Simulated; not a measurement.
`F[C@H]1C[C@@H]1F` + H₂ → `FC1CC1` + H–F  (hydrogenolysis of a C–F bond)

Gas-phase electronic energies from the program, PBE0-D4/def2-TZVP geometries. CBS: MP2 limit from def2 TZ/QZ plus the TZ coupled-cluster correction, frozen cores. This one scheme is used for every species. Functionals use def2-TZVPP.

Is it downhill or uphill in electronic energy at CCSD(T)/CBS, and by how much? (Estimate.)

The program gave: Downhill: ΔE = -1.19 eV.

What do these levels give: LDA (SPW92), r2SCAN0-D4, ωB97X-V, ωB97M-V, HF/def2-SVP, MP2/def2-TZVPP? (Estimate.)

The program gave: LDA (SPW92) -1.00, r2SCAN0-D4 -1.10, ωB97X-V -1.03, ωB97M-V -1.06, HF/def2-SVP -1.06, MP2/def2-TZVPP -1.23 eV.

Largest T1 diagnostic among the species: 0.011.

At CCSD(T), def2-SVP lies +0.18 eV from the extrapolated value and def2-TZVPP +0.04 eV. From PBE to PBE0 (25 % exact exchange), in def2-TZVPP and without D4, ΔE moves by −0.08 eV.

Wall-clock times of runs on species here: PBE0-D4/def2-TZVP vibrational analysis (4 runs), 0.15 to 61 s each. They ran on 2 threads of AMD EPYC 7R13 (where recorded), plus one NVIDIA H100 GPU for one of the runs. Some shared hosts and GPUs; development build.
